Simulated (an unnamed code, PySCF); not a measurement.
Complex: C2H4 (SMILES C=C) (first 6 atoms) with C2H2 (SMILES C#C); geometry from B3LYP-D3(BJ)/def2-TZVP, rigid monomers moved along the line of their centres of mass till C2···H9 is 2.51 Å.
(charge 0, multiplicity 1):
| atom | x (Å) | y (Å) | z (Å) |
|---|---|---|---|
| C | -0.7172 | -0.1881 | -0.1177 |
| C | 0.6038 | -0.0871 | -0.1616 |
| H | -1.3570 | 0.6850 | -0.1639 |
| H | -1.2126 | -1.1480 | -0.0357 |
| H | 1.2435 | -0.9603 | -0.1174 |
| H | 1.0992 | 0.8726 | -0.2454 |
| C | 0.0552 | 0.1347 | 3.3385 |
| C | 0.0977 | 0.2335 | 4.5312 |
| H | 0.0175 | 0.0473 | 2.2774 |
| H | 0.1356 | 0.3209 | 5.5895 |

Interaction energies are E(AB) − E(A) − E(B) at the monomers' geometry in the complex; basis-set methods are counterpoise corrected. Rows marked so take none.

Correlated levels freeze the cores. CBS(a, b) extrapolates the correlation energy as X⁻³ and adds the Hartree–Fock energy of set b. Rows in 3-21G, 6-311+G**, 6-31G*, STO-3G carry no dispersion term and start afresh at each structure (6-31G* with six Cartesian d functions).

Programs: unnamed code (Gaussian orbitals); PySCF for 3-21G rows, 6-311+G** rows, 6-31G* rows, STO-3G rows, the dispersion terms. Values without a source in brackets are computed.

Other levels give for the interaction energy: PBE/def2-TZVPPD -24.7; B3LYP/def2-TZVPPD 7.8; B3LYP-D3(BJ)/def2-TZVPPD -53.4; wB97M-V/def2-TZVPPD -40.9; MP2/CBS(aug-cc-pVDZ, aug-cc-pVTZ) + ΔCCSD(T)/aug-cc-pVDZ -42.5 meV.

Problem. What do these common cheap choices give for the same quantity: HF/STO-3G (no counterpoise), HF/3-21G (no counterpoise), HF/6-31G* (no counterpoise), BP86/6-31G* (no counterpoise), B3LYP/3-21G (no counterpoise), B3LYP/6-31G*, B3LYP/6-31G* (no counterpoise), B3LYP/6-311+G** (no counterpoise)?

Solution. HF/STO-3G (no counterpoise) 4.2; HF/3-21G (no counterpoise) -58.5; HF/6-31G* (no counterpoise) 1.1; BP86/6-31G* (no counterpoise) -32.9; B3LYP/3-21G (no counterpoise) -94.5; B3LYP/6-31G* -10.7; B3LYP/6-31G* (no counterpoise) -43.5; B3LYP/6-311+G** (no counterpoise) 3.3 meV. They span -94.5 to 4.2 meV.

The unnamed code is a program for electronic structure.
